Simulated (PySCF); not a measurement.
## Substituent chemical shifts

Parent skeleton `[CH3:1][S-:2]`; one hydrogen on atom 1 is replaced by X. Hydrogens on one atom are averaged.

Calculated, not measured (PySCF 2.14): shieldings: GIAO PBE0/pcSseg-1, structure optimised with PBE0-D3(BJ)/def2-SVP. One conformer, in vacuum, no relativistic terms, one averaged value for each set of equivalent atoms.

δ = σ(ref) − σ, references computed at the same level: ¹³C and ¹H vs TMS; ³³S against CS2.

Parent (X = H): C1 22.9, S2 -217.0, H(C1) 1.92 ppm. Effects are Δδ = δ(X) − δ(H), positive for deshielding.

Task: Give Δδ (ppm) for X = CH2OCH3, CONH2, allyl, CH2OH, CH2CN.

Result: 
```
      X       SMILES     C1      S2  H(C1)
CH2OCH3     COCC[S-]  +20.9  +114.2  +0.88
  CONH2  NC(=O)C[S-]  +19.4   +32.5  +0.74
  allyl    C=CCC[S-]  +20.1  +111.1  +0.60
  CH2OH      OCC[S-]  +20.0   -16.6  +0.55
  CH2CN    N#CCC[S-]  +17.1  +145.4  +0.90
```

Task: Which position responds most, and to which substituents?

Result: S2: from -16.6 ppm with CH2OH to +145.4 ppm with CH2CN.

Time and hardware: 6 timed runs behind this (PBE0/pcSseg-1 NMR shielding; inputs of 5 to 12 atoms) needed 2.1 to 17 s of wall time each (median 7.5 s), on one thread (processor not recorded).
